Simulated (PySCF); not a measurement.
C2H3N3.
SMILES with atom numbers: `[cH:1]1[cH:2][nH:3][n:4][n:5]1` (hydrogens: H6 on C1; H7 on C2; H8 on N3)

Computed, not measured: PySCF 2.14.0, PBE0-D3(BJ)/def2-SVP geometry optimisation, gas phase.

Problem. Give the optimised bond lengths and angles.

Solution. 
```tsv
bond	length (pm)	order
C1–C2	137.7	aromatic
C2–N3	135.1	aromatic
N3–N4	133.0	aromatic
N4–N5	128.9	aromatic
C1–N5	135.7	aromatic
C1–H6	108.7	single
C2–H7	108.6	single
N3–H8	101.3	single
```

Orders are formal, as drawn. A selection of angles:
```tsv
angle	degrees
C2–C1–N5	108.4
C2–C1–H6	129.6
N5–C1–H6	122.0
C1–C2–N3	103.1
C1–C2–H7	133.6
N3–C2–H7	123.3
C2–N3–N4	111.8
C2–N3–H8	128.7
N4–N3–H8	119.5
N3–N4–N5	107.4
C1–N5–N4	109.3
```

The 5-membered ring C1–C2–N3–N4–N5 has internal angles of 103.1° to 111.8°; it is planar, 0.00 Å rms from its mean plane, widest ring torsion 0°. The N–N distances run from 1.289 Å (N4–N5, aromatic) to 1.330 Å (N3–N4, aromatic), a spread of 0.041 Å. N3 (pyrrole-type nitrogen) is planar (angles 128.7°, 119.5° and 111.8°, sum 360.0°, 0.00 Å off the plane of its three neighbours). The 5 heavy atoms lie in one plane (0.000 Å rms). N4 (pyridine-type nitrogen) is bent (angle 107.4°).

Point group: Cs (every atom within 0.08 Å of its image). No PBE0-D3(BJ)/def2-SVP frequencies stand behind this structure, so it isn't proved a minimum.

On an Arm Neoverse V1 with one thread, no GPU, shared host, this took 16 s of wall time and 0.35 GiB of memory at its peak. This is the geometry optimisation.
